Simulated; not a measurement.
Ideal-gas functions of `F[CH2][AlH2]` at 298.15 K and 1 bar, from a frequency run at PBE0-D4/def2-TZVP.

Molar mass 62.02 g/mol, point group Cs (symmetry number 1), electronic degeneracy 1, moments of inertia 16.179, 103.819, 116.914 u Å². Harmonic wavenumbers (cm⁻¹, unscaled): 123, 200, 441, 479, 625, 694, 777, 1044, 1240, 1273, 1446, 1917, 1943, 3006, 3048.

Use S(trans) = R[1.5 ln M + 2.5 ln T − 1.1517]; rotational temperatures θ = 24.2544 K / I; S(rot) = R[ln(√π/σ · √(T³/θAθBθC)) + 1.5]; for each mode x = 1.438777 ν̃/T, S = R[x/(eˣ − 1) − ln(1 − e⁻ˣ)] and H = RT x/(eˣ − 1); 1 cm⁻¹ = 0.0119627 kJ/mol; R = 8.31446 J/(mol·K).

**Question.** By hand: the entropy, in J/(mol·K).

**Answer.** Translation 160.3. Rotation: θ = 1.4991, 0.2336, 0.2075 K, giving 99.2. Vibration, mode by mode: 12.77, 8.92, 3.45, 2.98, 1.71, 1.31, 0.95, 0.33, 0.15, 0.13, 0.06, 0.01, 0.01, 0.00, 0.00, in all 32.8. Electronic 0.0. Sum 292.3 J/(mol·K).

**Question.** By hand: H − E and G − E in kJ/mol, counted from the electronic energy.

**Answer.** Zero-point energy ½ × 18256 × 0.0119627 = 109.2; thermal vibration 5.7; translation, rotation and pV give 4 RT = 9.9. H − E = 124.8 kJ/mol, and G − E = 124.8 − 298.15 × 292.3/1000 = 37.7 kJ/mol.

Vibration gives 11 % of the entropy, 12.8 J/(mol·K) of it from the mode under 150 cm⁻¹: soft modes count most, and the harmonic formula is weakest for them.

Wall times of runs on this molecule (7 atoms): PBE0-D4/def2-TZVP relaxation, 11 s; PBE0-D4/def2-TZVP vibrational analysis, 45 s. They ran on 2 threads of Arm Neoverse V1. The hosts were shared, and the program was a development build.
